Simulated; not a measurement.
Geometry (Å), basis def2-TZVPD:
```xyz
6

C      0.00327     0.02138     0.11258
C      0.09532     0.42175     1.31948
C     -0.04989    -0.27326    -1.20304
H     -0.15282    -0.23863     2.15258
H      0.80620    -0.68175    -1.73348
H     -0.94564    -0.09885    -1.79324
```

Output of a run of the program:

```
Functional definition: BHLYP
integrals: 0.03 GiB planned
840 factors; their error is unknown
mean field: 0.43 GiB planned
mean field evaluation 1: about -3154.4462 eV, gradient 2.7e1 eV
mean field evaluation 2: about -3154.8044 eV, gradient 2.5e1 eV
mean field evaluation 4: about -3156.3412 eV, gradient 2.3e0 eV
mean field evaluation 8: about -3156.3569 eV, gradient 1.1e-1 eV
mean field evaluation 16: about -3156.3795 eV, gradient 8.0e-5 eV
mean field -3156.37950030 eV, -115.9948071652 hartree, gradient 3.1e-5 eV, S^2 0.000000; 0 other end points of the search recorded, 0 dependent functions left out
the calculation of the forces begins
reference -3156.37965832 eV, -115.9948129724 hartree; 11, 11 occupied and 127, 127 virtual orbitals, 840 factors
Total energy: -3156.37965832 eV, -115.9948129724 hartree
Atom 0 at     0.003273     0.021379     0.112580 Å, force     0.041668     0.140815     0.152047 eV/Å
Atom 1 at     0.095324     0.421752     1.319481 Å, force    -0.116992    -0.394056    -0.414075 eV/Å
Atom 2 at    -0.049887    -0.273258    -1.203037 Å, force     0.001407     0.023182     0.184892 eV/Å
Atom 3 at    -0.152825    -0.238631     2.152581 Å, force     0.064274     0.164110    -0.283466 eV/Å
Atom 4 at     0.806205    -0.681752    -1.733484 Å, force    -0.209333     0.104231     0.172996 eV/Å
Atom 5 at    -0.945643    -0.098852    -1.793239 Å, force     0.218977    -0.038282     0.187606 eV/Å
Dipole moment:    -0.112462    -0.371715    -0.328955 e Å
```

Task: Write an input that produces this run.

Result: One answer among several that fit: 
Input:
```yaml
crystal:
  periodic: [false, false, false]
  atoms:
    - {symbol: C, position_ang: [0.00327342, 0.02137882, 0.11257968]}
    - {symbol: C, position_ang: [0.09532447, 0.42175209, 1.31948097]}
    - {symbol: C, position_ang: [-0.04988734, -0.27325839, -1.20303702]}
    - {symbol: H, position_ang: [-0.15282464, -0.23863109, 2.15258061]}
    - {symbol: H, position_ang: [0.80620451, -0.68175225, -1.73348371]}
    - {symbol: H, position_ang: [-0.94564319, -0.09885182, -1.79323865]}
basis:
  gaussian:
    orbitals: def2-TZVPD
hamiltonian:
  xc: {name: BHLYP}
total_charge: -1
output: {forces: true}
```
